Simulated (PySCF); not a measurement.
Thioacetone, C3H6S.
SMILES: `CC(C)=S`

Method used: PySCF, BHandHLYP/6-31+G* geometry optimisation, gas phase.

Take the most abundant isotopes and a rigid rotor. 

(1) Give the principal moments of inertia and the rotational constants in MHz.

(2) Classify the top.

(3) Is it planar, by Δ = Ic − Ia − Ib?

(4) Give the coordinates in the principal-axis frame, origin at the centre of mass.

(5) Where do the levels up to J = 5 lie, in MHz?

(6) Which lines would a microwave search look for?

(7) Estimate the classical rotational partition function at 50 K, 200 K and 298.15 K.

## Answers

(1) Ia = 57.19, Ib = 102.41, Ic = 153.43 u·Å²; 505379 MHz·u·Å²/I gives A = 8837, B = 4935, C = 3294 MHz.

(2) An asymmetric top: κ = (2 × 4935 − 8837 − 3294)/(8837 − 3294) = -0.41.

(3) Not planar: Δ = Ic − Ia − Ib = -6.17 u·Å². For a rigid frame Δ = −2 Σ m c², so Σ m c² = 3.08 u·Å² lies off the ab plane, practically all of it from hydrogen. The atom farthest from that plane is 0.94 Å away.

(4) The sense of each axis is arbitrary; atoms in the order of the calculation.
```csv
atom,mass (u),a (Å),b (Å),c (Å)
C1,12.000,-1.164,-1.262,0.001
C2,12.000,-0.354,0.000,0.000
C3,12.000,-1.164,1.261,-0.001
S4,31.972,1.269,0.000,0.000
H5,1.008,-1.720,-1.336,-0.934
H6,1.008,-1.902,-1.236,0.803
H7,1.008,-0.540,-2.140,0.111
H8,1.008,-0.541,2.140,-0.113
H9,1.008,-1.904,1.235,-0.801
H10,1.008,-1.718,1.336,0.935
```

(5) Above 0(0,0):
J = 1: 1(0,1) 8229, 1(1,1) 12131, 1(1,0) 13772
J = 2: 2(0,2) 24268, 2(1,2) 26947, 2(1,1) 31870, 2(2,1) 43577, 2(2,0) 43995
J = 3: 3(0,3) 47433, 3(1,3) 48936, 3(1,2) 58713, 3(2,2) 68263, 3(2,1) 70202, 3(3,1) 92111, 3(3,0) 92180
J = 4: 4(0,4) 77186, 4(1,4) 77900, 4(1,3) 93844, 4(2,3) 100847, 4(2,2) 105938, 4(3,2) 125695, 4(3,1) 126161, 4(4,1) 158179, 4(4,0) 158189
J = 5: 5(0,5) 113368, 5(1,5) 113671, 5(1,4) 136571, 5(2,4) 141066, 5(2,3) 151045, 5(3,3) 167704, 5(3,2) 169420, 5(4,2) 200247, 5(4,1) 200331, 5(5,1) 241899, 5(5,0) 241900
Those of J = 1 are B + C, A + C and A + B.

(6) The dipole components are |μa| = 3.13 D, |μb| = 0.00 D, |μc| = 0.00 D; the symmetry axis of this C2 structure is a, so μb and μc vanish by symmetry and there are no b-type or c-type lines. Some lines, for components of 0.1 D or more:

```
type  branch         J(Ka,Kc)    MHz  lower level (cm⁻¹)
   a       Q  2(2,0) ← 2(2,1)    418               1.454
   a       Q  1(1,0) ← 1(1,1)   1641               0.405
   a       R  1(0,1) ← 0(0,0)   8229               0.000
   a       Q  4(1,3) ← 4(1,4)  15945               2.598
   a       R  2(0,2) ← 1(0,1)  16039               0.274
   a       R  3(1,3) ← 2(1,2)  21989               0.899
   a       Q  5(1,4) ← 5(1,5)  22900               3.792
   a       R  3(0,3) ← 2(0,2)  23165               0.809
   a       R  3(2,1) ← 2(2,0)  26207               1.468
   a       R  3(1,2) ← 2(1,1)  26843               1.063
   a       R  4(1,4) ← 3(1,3)  28963               1.632
   a       R  4(2,3) ← 3(2,2)  32584               2.277
   a       R  4(3,1) ← 3(3,0)  33981               3.075
   a       R  4(1,3) ← 3(1,2)  35131               1.958
   a       R  5(3,3) ← 4(3,2)  42009               4.193
   a       R  5(4,2) ← 4(4,1)  42068               5.276
```

(7) Point group C2, symmetry number σ = 2; q = (√π/σ)·√((kT/h)³/(ABC)), k/h = 20836.6 MHz/K: 2490 at 50 K, 19900 at 200 K, 36200 at 298.15 K.

BHandHLYP/6-31+G* frequencies: not computed here. Constants of a rigid frame at the computed geometry: no zero-point averaging, no centrifugal distortion. A rigid rotor knows nothing of internal rotation, which can split or shift real lines.

Timing: the BHandHLYP/6-31+G* geometry optimisation behind this (10 atoms in its input) took 5 s on one thread of AMD EPYC 9R45, with a peak memory of 0.4 GiB. The host was shared, so the time is rough.
